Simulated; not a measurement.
**Worked example: the barrier**

An elementary step of C$_{2}$H$_{6}$O$_{3}$, closed shell (C₂H₄O₂ (CC(=O)O) + H₂O → C₂H₄O₂ (CC(=O)O) + H₂O; bonds formed: H1–O7, O5–H6; bonds broken: H1–O2, H6–O7). “Start” is the structure reached by relaxing down from the saddle towards the reactants; PBE0-D4/def2-TZVP structures. The saddle:

H1  (-0.039, 1.052, -1.303)
O2  (-0.033, -0.195, -1.124)
C3  (-0.083, -0.308, 0.137)
C4  (-0.070, -1.677, 0.731)
O5  (-0.125, 0.695, 0.909)
H6  (-0.103, 1.672, 0.115)
O7  (-0.112, 2.166, -0.948)
H8  (-0.663, -2.356, 0.120)
H9  (-0.433, -1.655, 1.757)
H10  (0.960, -2.043, 0.729)
H11  (0.700, 2.650, -1.123)
(Å)

Program: an electronic-structure code. Basis: def2-TZVPP and def2-QZVPP. Cores are frozen in the correlated methods.

Energies in eV:

| quantity | saddle | start |
| --- | --- | --- |
| Hartree–Fock, triple zeta (X = 3) | -8270.72671 | -8271.85818 |
| Hartree–Fock, quadruple zeta (X = 4) | -8271.10014 | -8272.24087 |
| MP2 correlation, X = 3 | -29.57994 | -29.01428 |
| MP2 correlation, X = 4 | -31.78148 | -31.22187 |
| CCSD(T) correlation, X = 3 | -31.20772 | -30.71352 |

(1) Work out the barrier at the basis limit: extrapolate Hartree–Fock as E(X) = E∞ + A exp(−7.88 √X) and the MP2 correlation as E(X) = E∞ + B X^−2.97 (the exponents that Neese and Valeev fitted for def2-TZVPP and QZVPP), then add CCSD(T) − MP2 in triple zeta.

No T1 diagnostic of these runs exceeds 0.016.

## Answers

(1) Each step is linear, so take the differences first (saddle − start): Hartree–Fock 1.13147 (X = 3) and 1.14073 (X = 4); MP2 correlation -0.56566 and -0.55961; CCSD(T) correlation -0.49420.
Two points give E∞ = E(4) + w [E(4) − E(3)], with w = 1/(exp(7.88 (2 − √3)) − 1) = 0.1377 for Hartree–Fock and w = 1/((4/3)^2.97 − 1) = 0.7407 for the correlation.
Hartree–Fock: 1.14073 + 0.1377 × 0.00926 = 1.1420 eV.
MP2 correlation: -0.55961 + 0.7407 × 0.00605 = -0.5551 eV.
CCSD(T) − MP2: -0.49420 − (-0.56566) = 0.0715 eV.
Sum: 1.1420 + (-0.5551) + 0.0715 = 0.6584 eV, or 15.18 kcal/mol. Plain CCSD(T) in triple zeta gives 0.6373 eV, so the larger basis shifts the result by 0.0211 eV.

For scale, one of the runs: CCSD(T)/def2-TZVPP, 239 basis functions, launched by `dft run in.yaml --threads 4 --pin off --events-out ev --progress --plain --max-ram 9574MiB`. Hardware: 4 CPU threads of an AMD EPYC 9R45, shared host. Wall time 43 s; peak host memory 5.1 GiB.
